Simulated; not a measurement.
The input, for the program:

```yaml
crystal:
  periodic: [false, false, false]
  atoms:
    - {symbol: Cl, position_ang: [0.000000, 0.000000, -1.361333]}
    - {symbol: H, position_ang: [0.000000, 0.000000, 0.112667]}
    - {symbol: O, position_ang: [0.000000, 0.000000, 1.248667]}
basis:
  gaussian: {orbitals: "6-31++G**"}
magnetization: {spin_polarized: false, initial_magnetization: 2}
correlation: {method: qcisd_t, electrons: outside_noble_gas}
```

```sh
$ dft run in.yaml --threads 1 --pin off --events-out ev --progress --plain --max-ram 2393MiB
```

One thing in this input was set wrong on purpose, beside settings that are merely unusual. What is the gravest fault, and what does the program do?

A method name that the input doesn't accept. How the run ends: refused.
```
Error: YAML parse error: error: line 10 column 23: unknown variant `qcisd_t`, expected one of mp2, rpa, ccsd, ccsd_t, bccd, bccd_t, ccsdt, ccsdt_q, ccsdt_q_b, ccsdtq, fci, sc_nevpt2, fic_nevpt4_sd, fic_mrcisd_q, fic_mrcisd_q_relaxed
  --> <input>:10:23
   |
 8 |   gaussian: {orbitals: "6-31++G**"}
 9 | magnetization: {spin_polarized: false, initial_magnetization: 2}
10 | correlation: {method: qcisd_t, electrons: outside_noble_gas}
   |                       ^ unknown variant `qcisd_t`, expected one of mp2, rpa, ccsd, ccsd_t, bccd, bccd_t, ccsdt, ccsdt_q, ccsdt_q_b, ccsdtq, fci, sc_nevpt2, fic_nevpt4_sd, fic_mrcisd_q, fic_mrcisd_q_relaxed
```

The CCSD(T)/6-31++G** run behind this (3 atoms in its input) lasted 0.03 s of wall time on one thread of Arm Neoverse V1. The host was shared, and the program was a development build.
